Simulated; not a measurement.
A nudged elastic band was laid between two geometries of C$_{4}$H$_{7}$NO (13 atoms, charge 0, multiplicity 1).

Method: RKS PBE-D4/6-31G.

```yaml
movable_images: 9
climbing_image: yes
spring: 5.0 eV/Å²
optimiser: quadratic models (default)
start_path: through a guess of the saddle point
force_threshold: 0.05 eV/Å
iteration_limit: 32
end_points: relaxed
```

Image 0:

```xyz
13
Properties=species:S:1:pos:R:3
C -1.382 -0.837 1.467
C -0.396 -0.364 0.459
N 0.532 -1.065 -0.114
C 1.267 -0.143 -1.043
C 0.570 1.246 -0.900
O -0.511 1.004 0.114
H -1.236 -1.910 1.646
H -2.412 -0.657 1.115
H -1.259 -0.287 2.416
H 2.332 -0.112 -0.754
H 1.208 -0.541 -2.070
H 0.081 1.596 -1.822
H 1.225 2.035 -0.500
```

Image 10:

```xyz
13
Properties=species:S:1:pos:R:3
C -1.365 -0.524 1.768
C -0.577 -0.165 0.733
N -0.081 -0.929 -0.332
C 0.977 -0.215 -1.052
C 0.550 1.237 -0.763
O -0.096 1.159 0.571
H -1.675 -1.559 1.909
H -0.157 -1.939 -0.333
H -1.709 0.226 2.476
H 1.993 -0.422 -0.652
H 0.966 -0.446 -2.129
H -0.191 1.594 -1.500
H 1.384 1.947 -0.681
```

Problem. Which bonds break or form, and what moves?

Solution. Bonds broken: C1–H8. Bonds formed: N3–H8.

Problem. What energy profile does the band end with?

Solution. It converged. The highest image is number 7 of 0 to 10, 295.2 kJ/mol above the first end and 237.0 kJ/mol above the last; the last end lies 58.2 kJ/mol above the first. The profile has 2 maxima (images 2, 7) with wells between them (image 4): this band takes more than one step, which may be the mechanism or a detour left from its start path. Neighbouring images differ by up to 2.4 eV, so the band resolves the path poorly. A vibrational analysis at the climbing image gives one clearly imaginary mode, 1732i cm⁻¹: a first-order saddle point. The orbitals stay closed-shell, which can raise the energy where a bond breaks towards radicals; this wasn't checked here. Limits of this set-up: no polarisation functions.

| image | path coordinate (Å) | energy (kJ/mol) | C1–H8 (Å) | N3–H8 (Å) |
| --- | --- | --- | --- | --- |
| 0 | 0.00 | 0.0 | 1.10 | 3.22 |
| 1 | 0.81 | 1.6 | 1.10 | 3.07 |
| 2 | 1.63 | 4.4 | 1.10 | 2.88 |
| 3 | 2.44 | 2.7 | 1.10 | 2.71 |
| 4 | 3.25 | 1.1 | 1.10 | 2.66 |
| 5 | 4.07 | 2.8 | 1.10 | 2.60 |
| 6 | 4.88 | 67.3 | 1.13 | 2.01 |
| 7 | 5.69 | 295.2 | 1.67 | 1.28 |
| 8 | 6.36 | 150.5 | 2.31 | 1.03 |
| 9 | 7.03 | 71.8 | 2.70 | 1.01 |
| 10 | 7.70 | 58.2 | 2.81 | 1.01 |

Problem. What is the geometry of the highest image?

Solution. 
```xyz
13
Properties=species:S:1:pos:R:3:forces:R:3
C -1.331 -0.810 1.580 0.02 0.02 0.00
C -0.541 -0.059 0.648 0.00 -0.01 0.03
N -0.173 -0.843 -0.378 -0.03 -0.02 -0.01
C 0.948 -0.186 -1.129 0.01 0.00 0.00
C 0.675 1.300 -0.759 0.00 -0.01 0.01
O -0.083 1.243 0.558 -0.01 0.01 -0.01
H -0.748 -1.457 2.251 0.00 0.00 0.00
H -0.929 -1.684 0.219 0.00 0.01 -0.01
H -2.188 -0.335 2.068 0.00 -0.01 0.00
H 1.936 -0.534 -0.776 0.01 0.00 0.00
H 0.864 -0.371 -2.209 0.00 0.00 0.00
H 0.015 1.803 -1.483 0.00 0.00 0.00
H 1.576 1.899 -0.574 0.00 0.00 0.00
```

Time of the run: 9 min on 1 thread of Arm Neoverse V2 (shared host), peak memory 0.13 GiB.
